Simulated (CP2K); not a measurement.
# One shape, several levels: C2H5N (SMILES C=NC)

Wanted: a comparison of 5 runs (HF/STO-3G, HF/3-21G, AM1, DFTB2, PM6) of C2H5N. 

The calculation is run with CP2K 2026.2.

3 further runs of the same task are left out: 3 that didn't finish.

## 1. The system as given

C2H5N has 8 atoms, charge 0, and is taken as a singlet. SMILES: `C=NC`. One bond was lengthened or shortened from a relaxed shape.

Bond lengths: C1–N2 1.257 Å, N2–C3 1.439 Å, C1–H4 1.265 Å, C1–H5 1.090 Å, C3–H6 1.100 Å, C3–H7 1.093 Å, C3–H8 1.093 Å. Angles: C1–N2–C3 117.9°, N2–C1–H4 123.2°, N2–C1–H5 119.4°, N2–C3–H6 113.7°, N2–C3–H7 109.0°, N2–C3–H8 109.1°, H4–C1–H5 117.3°, H6–C3–H7 109.1°, H6–C3–H8 109.1°, H7–C3–H8 106.7°.

## 2. A single-point energy at HF/STO-3G (run 1)

qs.inp reads:

```
&GLOBAL
    PROJECT qs
    RUN_TYPE ENERGY
    PRINT_LEVEL MEDIUM
&END GLOBAL

&FORCE_EVAL
    METHOD QUICKSTEP
    &DFT
        BASIS_SET_FILE_NAME ./sto_3g.basis
        POTENTIAL_FILE_NAME POTENTIAL
        &QS
            METHOD GAPW
            EPS_DEFAULT 1.0E-10
        &END QS
        &MGRID
            CUTOFF 280
            REL_CUTOFF 50
            NGRIDS 4
        &END MGRID
        &POISSON
            PERIODIC NONE
            POISSON_SOLVER WAVELET
        &END POISSON
        &SCF
            SCF_GUESS ATOMIC
            EPS_SCF 1.0E-07
            MAX_SCF 150
            ADDED_MOS 3
            &DIAGONALIZATION
                ALGORITHM STANDARD
            &END DIAGONALIZATION
            &MIXING
                METHOD DIRECT_P_MIXING
                ALPHA 0.4
            &END MIXING
        &END SCF
        &XC
            &XC_FUNCTIONAL NONE
            &END XC_FUNCTIONAL
            &HF
                FRACTION 1
                &SCREENING
                    EPS_SCHWARZ 1.0E-10
                &END SCREENING
                &MEMORY
                    MAX_MEMORY 1050
                &END MEMORY
            &END HF
        &END XC
        &PRINT
            &MOMENTS
                PERIODIC F
                REFERENCE COM
                MAX_MOMENT 1
            &END MOMENTS
            &MO ON
                ENERGIES T
                OCCUPATION_NUMBERS T
                NDIGITS 6
                &EACH
                    QS_SCF 0
                &END EACH
                ADD_LAST NUMERIC
            &END MO
            &LOWDIN ON
            &END LOWDIN
            &HIRSHFELD OFF
            &END HIRSHFELD
        &END PRINT
    &END DFT
    &SUBSYS
        &CELL
            ABC 13.1 13.1 13.1
            PERIODIC NONE
        &END CELL
        &COORD
            UNIT bohr
            C     -1.0942024     1.4873486    -1.6660525
            N      1.0908879     0.6649398    -1.2297147
            C      1.4266922    -0.9931059     0.8990618
            H     -2.9955939     0.9301232    -0.3286234
            H     -1.4009050     2.7443944    -3.2677843
            H     -0.3243280    -1.3619804     1.9565525
            H      2.2062042    -2.7885347     0.2374687
            H      2.8277352    -0.1740986     2.1776505
        &END COORD
        &TOPOLOGY
            &CENTER_COORDINATES
            &END CENTER_COORDINATES
        &END TOPOLOGY
        &KIND C
            BASIS_SET STO-3G
            POTENTIAL ALL
            LEBEDEV_GRID 194
            RADIAL_GRID 100
        &END KIND
        &KIND N
            BASIS_SET STO-3G
            POTENTIAL ALL
            LEBEDEV_GRID 194
            RADIAL_GRID 100
        &END KIND
        &KIND H
            BASIS_SET STO-3G
            POTENTIAL ALL
            LEBEDEV_GRID 194
            RADIAL_GRID 100
        &END KIND
    &END SUBSYS
&END FORCE_EVAL
```

Command:

```
$ OMP_NUM_THREADS=1 cp2k.psmp -i qs.inp -o qs.out
```

Standard output:

```text
CP2K| version string:                                       CP2K version 2026.2
[...]
 GLOBAL| Method name                                                        CP2K
[...]
 GLOBAL| Run type                                                         ENERGY
[...]
 DFT| Spin restricted Kohn-Sham (RKS) calculation                            RKS
 DFT| Multiplicity                                                             1
[...]
 DFT| Charge                                                                   0
[...]
 QS| Method:                                                                GAPW
[...]
 QS| Density cutoff [a.u.]:                                                140.0
[...]
 QS| Relative density cutoff [a.u.]:                                        25.0
[...]
                             - Atoms:                                          8
[...]
                             - Spherical basis functions:                     20
[...]
 Number of electrons:                                                         24
[...]
     1 P_Mix/Diag. 0.40E+00    2.0     1.18505076      -130.9094815419 -1.31E+02
[...]
    17 DIIS/Diag.  0.37E-07    1.3     0.00000003      -131.3870501680 -1.14E-13
  *** SCF run converged in    17 steps ***
[...]
  Overlap energy of the core charge distribution:               0.00000602268292
  Self energy of the core charge distribution:               -113.07743977563398
  Core Hamiltonian energy:                                    -18.17469424163113
  Hartree energy:                                              44.72791955772171
  Exchange-correlation energy:                                  0.00000000000000
  Hartree-Fock Exchange energy:                               -18.73665764058722
[...]
                     Mulliken Population Analysis
 #  Atom  Element  Kind  Atomic population                           Net charge
       1     C        1          5.977055                              0.022945
       2     N        2          7.243421                             -0.243421
       3     C        1          6.096932                             -0.096932
       4     H        3          0.971448                              0.028552
       5     H        3          0.927060                              0.072940
       6     H        3          0.941762                              0.058238
       7     H        3          0.921138                              0.078862
       8     H        3          0.921184                              0.078816
 # Total charge                             24.000000                  0.000000
[...]
 ENERGY| Total FORCE_EVAL ( QS ) energy [hartree]           -131.387050167957284
[...]
```

Wall time 24 s (1 thread of Arm Neoverse V1, shared host); peak memory 0.86 GiB.

## 3. A single-point energy at HF/3-21G (run 2)

qs.inp reads:

```
&global
  project_name qs
  run_type ENERGY
  print_level MEDIUM
&end global

&force_eval
  method QS
  &dft
    basis_set_file_name ./3_21g.basis
    potential_file_name POTENTIAL
    &qs
      method GAPW
      eps_default 1.0E-10
    &end qs
    &mgrid
      cutoff 280
      rel_cutoff 50
      ngrids 4
    &end mgrid
    &poisson
      periodic NONE
      poisson_solver WAVELET
    &end poisson
    &scf
      scf_guess ATOMIC
      eps_scf 1.0E-07
      max_scf 80
      added_mos 10
      &diagonalization
        algorithm STANDARD
      &end diagonalization
      &mixing
        method DIRECT_P_MIXING
        alpha 0.4
      &end mixing
    &end scf
    &xc
      &xc_functional NONE
      &end xc_functional
      &hf
        fraction 1
        &screening
          eps_schwarz 1.0E-10
        &end screening
        &memory
          max_memory 1050
        &end memory
      &end hf
    &end xc
    &print
      &moments
        periodic F
        reference COM
        max_moment 1
      &end moments
      &mo ON
        energies T
        occupation_numbers T
        ndigits 6
        &each
          qs_scf 0
        &end each
        add_last NUMERIC
      &end mo
      &lowdin ON
      &end lowdin
      &hirshfeld OFF
      &end hirshfeld
    &end print
  &end dft
  &subsys
    &cell
      abc 13.1 13.1 13.1
      periodic NONE
    &end cell
    &coord
      C     -0.579027     0.787071    -0.881637
      N      0.577273     0.351871    -0.650737
      C      0.754973    -0.525529     0.475763
      H     -1.585200     0.492200    -0.173900
      H     -0.741327     1.452271    -1.729237
      H     -0.171627    -0.720729     1.035363
      H      1.167473    -1.475629     0.125663
      H      1.496373    -0.092129     1.152363
    &end coord
    &topology
      &center_coordinates
      &end center_coordinates
    &end topology
    &kind C
      basis_set 3-21G
      potential ALL
      lebedev_grid 194
      radial_grid 100
    &end kind
    &kind N
      basis_set 3-21G
      potential ALL
      lebedev_grid 194
      radial_grid 100
    &end kind
    &kind H
      basis_set 3-21G
      potential ALL
      lebedev_grid 194
      radial_grid 100
    &end kind
  &end subsys
&end force_eval
```

Command:

```
$ OMP_NUM_THREADS=1 cp2k.psmp -i qs.inp -o qs.out
```

Standard output:

```text
CP2K| version string:                                       CP2K version 2026.2
[...]
 GLOBAL| Method name                                                        CP2K
[...]
 GLOBAL| Run type                                                         ENERGY
[...]
 DFT| Spin restricted Kohn-Sham (RKS) calculation                            RKS
 DFT| Multiplicity                                                             1
[...]
 DFT| Charge                                                                   0
[...]
 QS| Method:                                                                GAPW
[...]
 QS| Density cutoff [a.u.]:                                                140.0
[...]
 QS| Relative density cutoff [a.u.]:                                        25.0
[...]
                             - Atoms:                                          8
[...]
                             - Spherical basis functions:                     37
[...]
 Number of electrons:                                                         24
[...]
     1 P_Mix/Diag. 0.40E+00    2.0     0.64247892      -133.1397863435 -1.33E+02
[...]
    18 DIIS/Diag.  0.12E-06    1.3     0.00000003      -132.2960198719 -2.84E-14
  *** SCF run converged in    18 steps ***
[...]
  Overlap energy of the core charge distribution:               0.00000602268094
  Self energy of the core charge distribution:               -113.07743977563398
  Core Hamiltonian energy:                                    -19.20882473666417
  Hartree energy:                                              43.20197440906201
  Exchange-correlation energy:                                  0.00000000000000
  Hartree-Fock Exchange energy:                               -18.56878112194048
[...]
                     Mulliken Population Analysis
 #  Atom  Element  Kind  Atomic population                           Net charge
       1     C        1          6.065844                             -0.065844
       2     N        2          7.528813                             -0.528813
       3     C        1          6.389721                             -0.389721
       4     H        3          0.870905                              0.129095
       5     H        3          0.775811                              0.224189
       6     H        3          0.822838                              0.177162
       7     H        3          0.773003                              0.226997
       8     H        3          0.773065                              0.226935
 # Total charge                             24.000000                 -0.000000
[...]
 ENERGY| Total FORCE_EVAL ( QS ) energy [hartree]           -132.296019871865411
[...]
```

It took 26 s on 1 thread of Arm Neoverse V1, shared host; peak memory 0.86 GiB.

Runs 3 to 4 aren't shown in full; the table further down has their settings and results.

## 4. A single-point energy at PM6 (run 5)

calc.inp reads:

```
&GLOBAL
  PROJECT_NAME calc
  RUN_TYPE ENERGY
  PRINT_LEVEL MEDIUM
&END GLOBAL

&FORCE_EVAL
  METHOD QUICKSTEP
  &DFT
    CHARGE 0
    MULTIPLICITY 1
    &QS
      METHOD PM6
      EPS_DEFAULT 1.0E-10
      &SE
        &COULOMB
          CUTOFF [angstrom] 50
          RC_RANGE [angstrom] 0
        &END COULOMB
        &EXCHANGE
          CUTOFF [angstrom] 50
          RC_RANGE [angstrom] 0
        &END EXCHANGE
      &END SE
    &END QS
    &POISSON
      PERIODIC NONE
      POISSON_SOLVER ANALYTIC
    &END POISSON
    &SCF
      SCF_GUESS ATOMIC
      EPS_SCF 1.0E-06
      MAX_SCF 80
      ADDED_MOS 2
      &DIAGONALIZATION
        ALGORITHM STANDARD
      &END DIAGONALIZATION
      &MIXING
        METHOD DIRECT_P_MIXING
        ALPHA 0.4
      &END MIXING
    &END SCF
    &PRINT
      &MOMENTS
        PERIODIC F
        REFERENCE COM
        MAX_MOMENT 1
      &END MOMENTS
      &MO ON
        ENERGIES T
        OCCUPATION_NUMBERS T
        NDIGITS 6
        &EACH
          QS_SCF 0
        &END EACH
        ADD_LAST NUMERIC
      &END MO
      &HIRSHFELD OFF
      &END HIRSHFELD
    &END PRINT
  &END DFT
  &SUBSYS
    &CELL
      ABC [angstrom] 13.1 12.9 12.9
      PERIODIC NONE
    &END CELL
    &COORD
      UNIT bohr
      C     -1.0942024     1.4873486    -1.6660525
      N      1.0908879     0.6649398    -1.2297147
      C      1.4266922    -0.9931059     0.8990618
      H     -2.9955939     0.9301232    -0.3286234
      H     -1.4009050     2.7443944    -3.2677843
      H     -0.3243280    -1.3619804     1.9565525
      H      2.2062042    -2.7885347     0.2374687
      H      2.8277352    -0.1740986     2.1776505
    &END COORD
    &TOPOLOGY
      &CENTER_COORDINATES
      &END CENTER_COORDINATES
    &END TOPOLOGY
  &END SUBSYS
&END FORCE_EVAL
```

Command:

```
$ OMP_NUM_THREADS=1 cp2k.psmp calc.inp > calc.out
```

Standard output:

```text
CP2K| version string:                                       CP2K version 2026.2
[...]
 GLOBAL| Method name                                                        CP2K
[...]
 GLOBAL| Run type                                                         ENERGY
[...]
                             - Atoms:                                          8
[...]
                             - Spherical basis functions:                     17
[...]
 Number of electrons:                                                         18
[...]
     1 P_Mix/Diag. 0.40E+00    0.0     0.71273605       -12.8311150982 -1.28E+01
[...]
    15 DIIS/Diag.  0.12E-06    0.0     0.00000023       -18.0553006891 -2.98E-12
  *** SCF run converged in    15 steps ***
  Core-core repulsion energy [eV]:                            947.93855140301969
  Core Hamiltonian energy [eV]:                              -779.97726763401465
  Two-electron integral energy [eV]:                        -1318.54200292911787
  Electronic energy [eV]:                                   -1439.24826909857370
  Total energy [eV]:                                         -491.30971769555390
  Atomic reference energy [eV]:                               492.60730216385298
  Heat of formation [kcal/mol]:                                29.92301106793465
[...]
 SE_DIPOLE| Moment [Debye]          1.61424466       0.60397751      -1.30501929
 SE_DIPOLE| Derivative [a.u.]       0.00000000       0.00000000       0.00000000
 ENERGY| Total FORCE_EVAL ( QS ) energy [hartree]            -18.055300689059884
[...]
```

Wall time 0.26 s (1 thread of Arm Neoverse V1, shared host).

## 5. The series

```
run      level  iteration cap  added orbitals  energy (Eh)  dipole moment (D)  HOMO energy (eV)  LUMO energy (eV)  wall time
  1  HF/STO-3G            150               3  -131.387050               1.46             -9.00              8.30       24 s
  2   HF/3-21G             80              10  -132.296020               1.68            -10.66              4.78       26 s
  3        AM1             40               –   -19.509434               1.63                 –                 –     0.73 s
  4      DFTB2             40               –    -7.643436               0.55                 –                 –     0.54 s
  5        PM6             80               2   -18.055301               2.16             -9.73              1.18     0.26 s
```

## 6. Outcome

| quantity | value |
| --- | --- |
| run 5: total energy | -18.05530 Eh |
| run 5: dipole moment | 2.16 D |
| run 5: HOMO energy | -9.73 eV |
| run 5: LUMO energy | 1.18 eV |
| run 5: HOMO–LUMO gap | 10.92 eV |
| run 5: heat of formation | 29.9 kcal/mol |

**Reading.** The dipole moment (its size) runs from 0.55 D (DFTB2) to 2.16 D (PM6). Some of these are taken from atomic charges alone. Over runs 1, 2, 5 the HOMO–LUMO gap runs from 10.92 eV (PM6) to 17.30 eV (HF/STO-3G). The two ends differ in method and basis and Hamiltonian. In run 1 the basis is minimal, so the values are rough. Force-field and semi-empirical energies have zeros of their own, so their totals don't compare. All runs together took 51 s, the longest 26 s.
